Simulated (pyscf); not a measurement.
Optimised with ωB97X-D3(BJ)/def2-SVP in PySCF.

Question: PBE/def2-TZVP puts the barrier of `[F][Mg][F]` + `[Cl][Si]([Cl])([Cl])[Cl]` → `[F][Mg][Cl]` + `[F][Si]([Cl])([Cl])[Cl]` (four-centre exchange; singlet surface; F–Mg, Cl–Si broken, Cl–Mg, F–Si formed) at -36.0 kJ/mol and the reaction energy at -64.4 kJ/mol, from the separated reactants. What do B3LYP-D3(BJ)/def2-TZVP, PBE0-D3(BJ)/def2-TZVP, ωB97M-D3(BJ)/def2-TZVP give on the same structures?

Answer: B3LYP-D3(BJ): ΔE‡ = -41.7 kJ/mol, ΔE = -68.5 kJ/mol; PBE0-D3(BJ): ΔE‡ = -50.1 kJ/mol, ΔE = -67.4 kJ/mol; ωB97M-D3(BJ): ΔE‡ = -43.9 kJ/mol, ΔE = -71.5 kJ/mol. PBE's barrier lies over all of them, by 5.7 to 14.1 kJ/mol. Its reaction energy lies over all of them, by 2.9 to 7.1 kJ/mol. On the reactant side the descent ends in an adduct with a Mg–Si, Cl–Mg, Cl–Mg, F–Si contact, 76.9 kJ/mol under the separated species and 5.7 kJ/mol under the saddle at ωB97X-D3(BJ)/def2-TZVP. On the product side the descent ends in an adduct with a F–Mg contact, 53.9 kJ/mol under the separated species and 51.3 kJ/mol under the saddle at ωB97X-D3(BJ)/def2-TZVP. At PBE, B3LYP-D3(BJ), PBE0-D3(BJ), ωB97M-D3(BJ) the saddle lies under the separated reactants, which points to a path from their complex (located at ωB97X-D3(BJ) alone). What is counted as formed (Cl–Mg, F–Si) is already present as a longer contact in the reactant adduct; forming that adduct is a step of its own. What is counted as broken (F–Mg) persists as a longer contact in the product adduct; parting that adduct is a step of its own. At ωB97X-D3(BJ)/def2-TZVP the barrier from the zero used here is -71.3 kJ/mol. One saddle was located; it need not be the lowest between these sides.
